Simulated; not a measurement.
The molecule N₂, closed-shell singlet (the spin of the measured ground state).

D_e counts from the fitted minimum to each atom's lowest state at the same level, without counterpoise. The singlet is restricted.

Frozen-core correlation. CBS: X⁻³ extrapolation of the correlation energy, Hartree–Fock from the larger set.

The values were computed with Gaussian orbitals.

| level | bond energy D_e (eV) |
|---|---|
| r2SCAN/def2-TZVPP | 9.527 |
| wB97M-V/def2-TZVPP | 9.980 |
| B2PLYP/def2-TZVPP | 9.918 |
| CCSD/def2-TZVPP | (withheld) |
| CCSD/aug-cc-pVQZ | 9.296 |
| CCSD(T)/aug-cc-pVTZ | 9.442 |
| CCSD(T)/def2-QZVPP | 9.650 |
| CCSD(T)/CBS(def2-TZVPP, def2-QZVPP) | 9.813 |
| CCSD(T)/CBS(aug-cc-pVQZ, aug-cc-pV5Z) | 9.849 |

Problem. What belongs in the gaps?

Solution. 
- CCSD/def2-TZVPP, bond energy D_e (eV): 9.025
